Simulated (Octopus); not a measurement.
**HCN (hydrogen cyanide) at SVWN5 (scalar, in the pseudopotentials, sg15 potentials, pseudopotentials sg15, grid spacing 0.15 angstrom)**

Aim: the vertical singlet–triplet gap of HCN (hydrogen cyanide) at SVWN5 (scalar, in the pseudopotentials, sg15 potentials, pseudopotentials sg15, grid spacing 0.15 angstrom), from 2 runs. 

Program for the calculation: Octopus 16.4.

16 further runs of the same task are left out: 11 that didn't finish, 5 set aside as unsound or not needed.

## 1. Starting point

HCN: 3 atoms, total charge 0, spin state singlet. SMILES: `C#N`. Geometry: relaxed at PBE0-D4/def2-TZVP.

Bond lengths: C1–N2 1.146 Å, C1–H3 1.069 Å. Angles: N2–C1–H3 180.0°.

## 2. Energy and gradient at SVWN5 (scalar, in the pseudopotentials, sg15 potentials, pseudopotentials sg15, grid spacing 0.15 angstrom)

File geometry.xyz:

```xyz
3

C     -0.005600    -0.024400    -0.005633
N      0.252000     1.061000     0.255167
H     -0.246400    -1.036600    -0.249533
```

Command:

```
$ OMP_NUM_THREADS=1 octopus > gs.log
```

The program printed:

```text
Version                : 16.4
************************** Calculation Mode **************************
Input: [CalculationMode = gs]
Input: [SpinComponents = unpolarized]
******************************* Space ********************************
Octopus will run in 3 dimension(s).
Octopus will treat the system as periodic in 0 dimension(s).
Input: [AllElectronType = no]
Input: [PseudopotentialSet = sg15]
Reading Coordinates from geometry.xyz
****************************** Species *******************************
  Species 'C'
    type             : pseudopotential
    file format      : UPF2
    valence charge   : 4.0
    atomic number    :   6
    form on file     : kleinman-bylander
    lmax             : 1
    llocal           : -1
    projectors per l : 2
    total projectors : 4
    application form : kleinman-bylander
    orbitals         :  0
    bound orbitals   :  0
  Species 'N'
    type             : pseudopotential
    file format      : UPF2
    valence charge   : 5.0
    atomic number    :   7
    form on file     : kleinman-bylander
    lmax             : 1
    llocal           : -1
    projectors per l : 2
    total projectors : 4
    application form : kleinman-bylander
    orbitals         :  0
    bound orbitals   :  0
  Species 'H'
    type             : pseudopotential
    file format      : UPF2
[... 33 lines left out ...]
** Warning:
[... 60 lines left out ...]
** Warning:
[... 11 lines left out ...]
Converged eigenvectors: 0
#  State  Eigenvalue [eV]  Occupation    Error
[... 9 lines left out ...]
Converged eigenvectors: 0
#  State  Eigenvalue [eV]  Occupation    Error
[... 69 lines left out ...]
 ediff =        2.88E-04 abs_dens =  3.13E-04 rel_dens =  3.13E-05
*********************** SCF CYCLE ITER #   24 ************************
 etot  = -4.38229198E+02 abs_ev   =  1.30E-03 rel_ev   =  9.88E-06
 ediff =        1.57E-04 abs_dens =  2.33E-04 rel_dens =  2.33E-05
*********************** SCF CYCLE ITER #   25 ************************
 etot  = -4.38226603E+02 abs_ev   =  1.27E-03 rel_ev   =  9.63E-06
 ediff =        9.54E-05 abs_dens =  8.45E-05 rel_dens =  8.45E-06
*********************** SCF CYCLE ITER #   26 ************************
 etot  = -4.38226738E+02 abs_ev   =  1.37E-04 rel_ev   =  1.04E-06
 ediff =        4.97E-06 abs_dens =  1.39E-05 rel_dens =  1.39E-06
*********************** SCF CYCLE ITER #   27 ************************
 etot  = -4.38227062E+02 abs_ev   =  1.16E-04 rel_ev   =  8.78E-07
 ediff =        1.19E-05 abs_dens =  1.44E-05 rel_dens =  1.44E-06
*********************** SCF CYCLE ITER #   28 ************************
 etot  = -4.38227014E+02 abs_ev   =  1.32E-05 rel_ev   =  1.00E-07
 ediff =        1.78E-06 abs_dens =  2.60E-06 rel_dens =  2.60E-07
Converged eigenvectors: 0
#  State  Eigenvalue [eV]  Occupation    Error
      1      -23.216836    2.000000   ( 1.9E-07)
      2      -15.136451    2.000000   ( 4.1E-07)
      3       -9.210834    2.000000   ( 2.8E-07)
      4       -9.210791    2.000000   ( 3.3E-07)
      5       -9.136123    2.000000   ( 1.2E-07)
                                                                     ^
*********************** SCF CYCLE ITER #   29 ************************
 etot  = -4.38227006E+02 abs_ev   =  9.89E-07 rel_ev   =  7.50E-09
 ediff =        2.71E-07 abs_dens =  5.92E-07 rel_dens =  5.92E-08
Converged eigenvectors: 0
#  State  Eigenvalue [eV]  Occupation    Error
      1      -23.216835    2.000000   ( 1.3E-07)
      2      -15.136452    2.000000   ( 2.1E-07)
      3       -9.210834    2.000000   ( 1.8E-07)
      4       -9.210791    2.000000   ( 1.5E-07)
      5       -9.136123    2.000000   ( 9.7E-08)
                                                                     ^
Info: SCF converged in   29 iterations
** Warning:
**   Some of the states are not fully converged!
Info: Number of matrix-vector products:       1760
Octopus emitted 3 warnings.
```

Wall time 20 s (1 thread of Arm Neoverse V2, shared host); peak memory 0.16 GiB.

## 3. The triplet

geometry.xyz is that of step 2.

Command:

```
$ OMP_NUM_THREADS=1 octopus > gs.log
```

The program printed:

```text
Version                : 16.4
************************** Calculation Mode **************************
Input: [CalculationMode = gs]
Input: [SpinComponents = polarized]
******************************* Space ********************************
Octopus will run in 3 dimension(s).
Octopus will treat the system as periodic in 0 dimension(s).
Input: [AllElectronType = no]
Input: [PseudopotentialSet = sg15]
Reading Coordinates from geometry.xyz
****************************** Species *******************************
  Species 'C'
    type             : pseudopotential
    file format      : UPF2
    valence charge   : 4.0
    atomic number    :   6
    form on file     : kleinman-bylander
    lmax             : 1
    llocal           : -1
    projectors per l : 2
    total projectors : 4
    application form : kleinman-bylander
    orbitals         :  0
    bound orbitals   :  0
  Species 'N'
    type             : pseudopotential
    file format      : UPF2
    valence charge   : 5.0
    atomic number    :   7
    form on file     : kleinman-bylander
    lmax             : 1
    llocal           : -1
    projectors per l : 2
    total projectors : 4
    application form : kleinman-bylander
    orbitals         :  0
    bound orbitals   :  0
  Species 'H'
    type             : pseudopotential
    file format      : UPF2
[... 32 lines left out ...]
** Warning:
[... 60 lines left out ...]
** Warning:
[... 19 lines left out ...]
Converged eigenvectors: 0
#  State  Spin  Eigenvalue [eV]  Occupation    Error
[... 16 lines left out ...]
Converged eigenvectors: 0
#  State  Spin  Eigenvalue [eV]  Occupation    Error
[... 76 lines left out ...]
 etot  = -4.31153663E+02 abs_ev   =  5.94E-06 rel_ev   =  4.48E-08
 ediff =        1.93E-07 abs_dens =  9.01E-06 rel_dens =  9.01E-07
Converged eigenvectors: 0
#  State  Spin  Eigenvalue [eV]  Occupation    Error
      1    up      -25.295032    1.000000   ( 4.1E-07)
      1    dn      -23.775231    1.000000   ( 1.3E-07)
      2    up      -15.381362    1.000000   ( 9.1E-08)
[... 8 lines of this table left out ...]
      6    dn       -1.170353    0.000000   ( 7.0E-07)
                                                                 ^
Total Magnetic Moment:
 mz =   2.000000
Local Magnetic Moments (sphere radius [A] =   0.534):
 Ion                    mz
   1         C       0.224335
   2         N       0.368033
   3         H      -0.005675
*********************** SCF CYCLE ITER #   39 ************************
 etot  = -4.31153642E+02 abs_ev   =  1.88E-05 rel_ev   =  1.42E-07
 ediff =        7.67E-07 abs_dens =  4.87E-06 rel_dens =  4.87E-07
Converged eigenvectors: 2
#  State  Spin  Eigenvalue [eV]  Occupation    Error
      1    up      -25.295030    1.000000   ( 3.4E-07)
      1    dn      -23.775229    1.000000   ( 9.5E-08)
      2    up      -15.381360    1.000000   ( 8.9E-08)
[... 8 lines of this table left out ...]
      6    dn       -1.170351    0.000000   ( 6.1E-07)
                                                                 ^
Total Magnetic Moment:
 mz =   2.000000
Local Magnetic Moments (sphere radius [A] =   0.534):
 Ion                    mz
   1         C       0.224335
   2         N       0.368033
   3         H      -0.005675
Info: SCF converged in   39 iterations
** Warning:
**   Some of the states are not fully converged!
Info: Number of matrix-vector products:       6930
Octopus emitted 3 warnings.
```

Run time: 65 s. Hardware: 1 thread of Arm Neoverse V2, shared host; peak memory 0.21 GiB.

## 4. Results

Level: SVWN5 (scalar, in the pseudopotentials, sg15 potentials, pseudopotentials sg15, grid spacing 0.15 angstrom).

| quantity | value |
| --- | --- |
| singlet: total energy | -16.10455 Eh |
| singlet: dipole moment | 3.01 D |
| singlet: HOMO energy | -9.14 eV |
| singlet: largest force on an atom | 1.549 eV/Å |
| triplet: total energy | -15.84461 Eh |
| triplet: dipole moment | 1.99 D |
| triplet: HOMO energy (highest over α and β) | -2.68 eV |
| triplet: largest force on an atom | 16.438 eV/Å |
| vertical energy of the triplet above the singlet | 7.073 eV |

What this shows: At this shape the triplet lies 7.07 eV (682 kJ/mol) above the singlet. The largest force (singlet) is 1.55 eV/Å: the shape isn't a stationary point for this species at this level.
